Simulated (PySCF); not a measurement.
# doublet PH+: levels of theory compared

We compute a comparison of 4 runs (U-r2SCAN/ccECP-cc-pVDZ, UB2PLYP/ccECP-cc-pVDZ, UMP2/ccECP-cc-pVDZ, FCI/ccECP-cc-pVDZ) of doublet PH+. Input form: a Python script.

The results are computed with PySCF 2.14.0.

6 further runs of the same task are left out: 6 set aside as unsound or not needed.

### Step 1. Starting point

PH+ has 2 atoms, charge +1, and is taken as a doublet. As SMILES of the parent species, `[PH]`. The shape is that of a GFN2-xTB optimisation. That shape belongs to the parent species and isn't relaxed for this state.

Bond lengths: P1–H2 1.399 Å.

### Step 2. The energy at U-r2SCAN/ccECP-cc-pVDZ (core potential) (run 1)

The input, calc.py:

```python
from pyscf import gto, dft

mol = gto.Mole()
mol.atom = 'P 0.000000 0.000000 0.000000; H 0.000000 0.000000 1.399070'
mol.basis = 'ccecp-cc-pvdz'
mol.ecp = {'P': 'ccecp', 'H': 'ccecp'}
mol.verbose = 3
mol.spin = 1
mol.charge = 1
mol.max_memory = 1860
mol.build()

mf = dft.UKS(mol, xc='r2scan')
mf.conv_tol = 1e-10
mf.grids.level = 5
mf.kernel()
if not mf.converged:
    mf = mf.newton().run(mf.mo_coeff, mf.mo_occ)

e_tot = mf.e_tot
print('E = %.10f Eh' % e_tot)
```

Run with:

```
$ OMP_NUM_THREADS=1 python calc.py
```

The log of the run:

```text
converged SCF energy = -6.67803800118729  <S^2> = 0.75734228  2S+1 = 2.0073288
E = -6.6780380012 Eh
```

It took 2.6 s on 1 thread of Arm Neoverse V1, shared host; peak memory 0.19 GiB.

### Step 3. A single-point energy at UB2PLYP/ccECP-cc-pVDZ (core potential) (run 2)

The input, start.xyz:

```xyz
2

P      0.000000     0.000000     0.000000
H      0.000000     0.000000     1.399070
```

The input, calc.py:

```python
from pyscf import gto, dft, mp

mol = gto.M(
    atom='start.xyz',
    max_memory=1860,
    verbose=3,
    ecp={'P': 'ccecp', 'H': 'ccecp'},
    spin=1,
    charge=1,
    basis='ccecp-cc-pvdz',
)

ks = dft.UKS(mol, xc='0.53*HF + 0.47*B88, 0.73*LYP')
ks.conv_tol = 1e-10
ks.grids.level = 5
ks.kernel()
if not ks.converged:
    ks = ks.newton().run(ks.mo_coeff, ks.mo_occ)

pt = mp.MP2(ks).run()
e_final = ks.e_tot + 0.27 * pt.e_corr
print('PT2 part  %.8f' % (0.27 * pt.e_corr))
print(f'total energy: {e_final:.8f} hartree')
```

Run with:

```
$ OMP_NUM_THREADS=1 python calc.py
```

The log of the run:

```text
converged SCF energy = -6.62935284245202  <S^2> = 0.75702851  2S+1 = 2.0070162
E(UMP2) = -6.7193602068628  E_corr = -0.0900073644107828
E(SCS-UMP2) = -6.72770672920601  E_corr = -0.098353886753992
PT2 part  -0.02430199
total energy: -6.65365483 hartree
```

It took 2.3 s on 1 thread of Arm Neoverse V1, shared host; peak memory 0.17 GiB.

Run 3 isn't shown in full; the table further down has it.

### Step 4. The energy at FCI/ccECP-cc-pVDZ (core potential) (run 4)

The input, input.py:

```python
from pyscf import gto, scf, mcscf

mol = gto.M(
    atom=[
    ('P', (0.000000, 0.000000, 0.000000)),
    ('H', (0.000000, 0.000000, 1.399070)),
],
    verbose=3,
    max_memory=1860,
    spin=1,
    ecp={'P': 'ccecp', 'H': 'ccecp'},
    basis='ccecp-cc-pvdz',
    charge=1,
)

mf = scf.ROHF(mol)
mf.conv_tol = 1e-10
mf.kernel()
if not mf.converged:
    mf = mf.newton().run(mf.mo_coeff, mf.mo_occ)

cas = mcscf.CASCI(mf, mf.mo_coeff.shape[-1] - 0, (mol.nelec[0] - 0, mol.nelec[1] - 0))  # full CI above the frozen core
cas.fix_spin_(ss=0.75)
cas.kernel()
e_tot = cas.e_tot
print('E = %.10f Eh' % e_tot)
```

Run with:

```
$ OMP_NUM_THREADS=1 python input.py
```

The log of the run:

```text
converged SCF energy = -6.54786037169358
CASCI E = -6.65129326144060  E(CI) = -8.54246815233241  S^2 = 0.7500000
E = -6.6512932614 Eh
```

Wall time 9.3 s (1 thread of Arm Neoverse V1, shared host); peak memory 0.14 GiB.

### Step 5. All runs side by side

```
run                                    level  frozen core orbitals  integration grid  energy (Eh)  HOMO energy (eV)  LUMO energy (eV)   ⟨S²⟩  wall time
  1  U-r2SCAN/ccECP-cc-pVDZ (core potential)                     –                 5    -6.678038            -15.22            -14.15  0.757      2.6 s
  2   UB2PLYP/ccECP-cc-pVDZ (core potential)                     0                 5    -6.653655            -17.24            -11.68  0.757      2.3 s
  3      UMP2/ccECP-cc-pVDZ (core potential)                     0                 –    -6.623643            -19.40             -9.21  0.763     0.78 s
  4       FCI/ccECP-cc-pVDZ (core potential)                     0                 –    -6.651293                 –                 –      –      9.3 s
```

### Step 6. Summary of results

```
                 quantity        value
      run 4: total energy  -6.65129 Eh
run 4: correlation energy   -103.4 mEh
```

What this shows: Against full CI in this basis: UMP2 +27.7 mEh. Totals of different functionals can't be ranked against each other. All runs together took 15 s, the longest 9.3 s.
